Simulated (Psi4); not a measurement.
# SiH4S (Si(SH)H3): SCAN/def2-TZVP (sweep point 3)

Aim: the vertical ionisation energy of SiH4S (Si(SH)H3) at SCAN/def2-TZVP (sweep point 3), from 2 runs. 

The results are computed with Psi4 1.11.

## 1. The structure to begin with

The species is SiH4S (6 atoms), meant as a singlet with charge 0. SMILES: `[H][Si]([H])([H])S`. The shape is that of a GFN2-xTB optimisation.

Bond lengths: Si1–S2 2.147 Å, S2–H3 1.325 Å, Si1–H4 1.452 Å, Si1–H5 1.457 Å, Si1–H6 1.458 Å. Angles: Si1–S2–H3 97.0°, S2–Si1–H4 103.2°, S2–Si1–H5 107.7°, S2–Si1–H6 107.7°, H4–Si1–H5 113.2°, H4–Si1–H6 113.1°, H5–Si1–H6 111.3°.

## 2. A single-point energy at SCAN/def2-TZVP (sweep point 3)

input.dat reads:

```
memory 1600 MB

molecule {
  0 1
  Si     0.201210    -0.014540    -0.544580
  S      0.253720     0.019820     1.601470
  H     -1.056810     0.059910     1.795240
  H      1.606010    -0.020690    -0.909950
  H     -0.503230     1.180600    -0.990160
  H     -0.500900    -1.225100    -0.952020
  units angstrom
  symmetry c1
}

set reference rks
set puream true
set scf_type pk
set dft_radial_points 99
set dft_spherical_points 590

energy_value, wavefunction = energy("scan/def2-TZVP", return_wfn=True)
print_variables()
```

Command:

```console
$ psi4 -n 1 input.dat output.dat
```

output.dat:

```text
[...]
  Running in c1 symmetry.
[...]
  Nuclear repulsion =   89.527504102436609
[...]
  Multiplicity = 1
[...]
  Nalpha       = 17
  Nbeta        = 17
[...]
    Number of basis functions: 98
[...]
   @RKS iter   1:  -690.07824712818331   -2.08812e-01   5.28929e-03 DIIS/ADIIS
[...]
   @RKS iter   9:  -690.17072539720937   -1.27686e-08   1.53732e-07 DIIS
[...]
    Orbital Energies [Eh]
    ---------------------
    Doubly Occupied:
       1A    -88.509931     2A    -65.848151     3A     -7.845992
       4A     -5.790556     5A     -5.787484     6A     -5.783164
       7A     -5.216638     8A     -3.560388     9A     -3.557895
      10A     -3.557719    11A     -0.698844    12A     -0.511905
      13A     -0.394038    14A     -0.345629    15A     -0.339003
      16A     -0.301284    17A     -0.235886
[...]
  @RKS Final Energy:  -690.17072539720937
   => Energetics <=
    Nuclear Repulsion Energy =             89.5275041024366089
    One-Electron Energy =               -1132.2279351705924455
    Two-Electron Energy =                 400.7246034052216146
    DFT Exchange-Correlation Energy =     -48.1948977342750524
    Empirical Dispersion Energy =           0.0000000000000000
    VV10 Nonlocal Energy =                  0.0000000000000000
    Total Energy =                       -690.1707253972093667
[...]
 Multipole Moments:
 ------------------------------------------------------------------------------------
     Multipole            Electronic (a.u.)      Nuclear  (a.u.)        Total (a.u.)
 ------------------------------------------------------------------------------------
 L = 1.  Multiply by 2.5417464519 to convert [e a0] to [Debye]
 Dipole X            :          0.8858721           -1.2039031           -0.3180310
 Dipole Y            :          0.0218484           -0.0178975            0.0039509
 Dipole Z            :          2.6359089           -3.0322731           -0.3963643
 Magnitude           :                                                    0.5081968
[...]
```

Wall time 16 s (1 thread of AMD EPYC 9R45 (Zen 5), shared host); peak memory 0.82 GiB.

## 3. The doublet cation, same level

calc.dat reads:

```
memory 1600 MB

molecule mol {
  1 2
  Si     0.201210    -0.014540    -0.544580
  S      0.253720     0.019820     1.601470
  H     -1.056810     0.059910     1.795240
  H      1.606010    -0.020690    -0.909950
  H     -0.503230     1.180600    -0.990160
  H     -0.500900    -1.225100    -0.952020
  symmetry c1
}

set reference uks
set puream true
set scf_type pk
set dft_radial_points 99
set dft_spherical_points 590
set maxiter 150

energy_value, wavefunction = energy('scan/def2-TZVP', return_wfn=True)
print_variables()
```

Command:

```console
$ psi4 -i calc.dat -o calc.out -n 1
```

calc.out:

```text
[...]
  Running in c1 symmetry.
[...]
  Nuclear repulsion =   89.527504102436609
[...]
  Multiplicity = 2
[...]
  Nalpha       = 17
  Nbeta        = 16
[...]
    Number of basis functions: 98
[...]
   @UKS iter   1:  -689.76312318146813    1.06312e-01   4.18088e-03 ADIIS/DIIS
[...]
   @UKS iter  10:  -689.81632984922328   -1.71998e-08   4.13223e-07 DIIS
[...]
   @S^2 Observed:                7.580339150E-01
[...]
    Orbital Energies [Eh]
    ---------------------
    Alpha Occupied:
       1A    -88.847589     2A    -66.073040     3A     -8.177783
       4A     -6.128553     5A     -6.118781     6A     -6.115067
       7A     -5.443298     8A     -3.788472     9A     -3.784092
      10A     -3.782998    11A     -1.010376    12A     -0.747242
      13A     -0.666344    14A     -0.598137    15A     -0.577949
      16A     -0.547717    17A     -0.540888
    Alpha Virtual:
      18A     -0.243607    19A     -0.232578    20A     -0.185548
      21A     -0.184158    22A     -0.154523    23A     -0.080220
      24A     -0.077572    25A     -0.034703    26A     -0.028639
[...]
  @UKS Final Energy:  -689.81632984922328
   => Energetics <=
    Nuclear Repulsion Energy =             89.5275041024366089
    One-Electron Energy =               -1123.0641632734054838
    Two-Electron Energy =                 391.6214295867906685
    DFT Exchange-Correlation Energy =     -47.9011002650449740
    Empirical Dispersion Energy =           0.0000000000000000
    VV10 Nonlocal Energy =                  0.0000000000000000
    Total Energy =                       -689.8163298492232798
[...]
 Multipole Moments:
 ------------------------------------------------------------------------------------
     Multipole            Electronic (a.u.)      Nuclear  (a.u.)        Total (a.u.)
 ------------------------------------------------------------------------------------
 L = 1.  Multiply by 2.5417464519 to convert [e a0] to [Debye]
 Dipole X            :          0.7009263           -1.2039031           -0.5029768
 Dipole Y            :          0.0270526           -0.0178975            0.0091551
 Dipole Z            :          3.0953343           -3.0322731            0.0630611
 Magnitude           :                                                    0.5069973
[...]
```

It took 28 s on 1 thread of AMD EPYC 9R45 (Zen 5), shared host; peak memory 0.82 GiB.

## 4. Outcome

Level: SCAN/def2-TZVP (sweep point 3).

| quantity | value |
| --- | --- |
| singlet SiH4S: total energy | -690.17073 Eh |
| singlet SiH4S: dipole moment | 1.29 D |
| singlet SiH4S: HOMO energy | -6.42 eV |
| singlet SiH4S: LUMO energy | -0.40 eV |
| singlet SiH4S: HOMO–LUMO gap | 6.02 eV |
| doublet cation: total energy | -689.81633 Eh |
| doublet cation: HOMO energy (highest over α and β) | -14.72 eV |
| doublet cation: LUMO energy (lowest over α and β) | -12.72 eV |
| doublet cation: ⟨S²⟩ | 0.758 |
| vertical ionisation energy (to the doublet cation) | 9.644 eV |

In words: The vertical ionisation energy comes to 9.64 eV (222 kcal/mol). The negative HOMO energy of the first species, 6.42 eV, lies 3.22 eV below that difference.
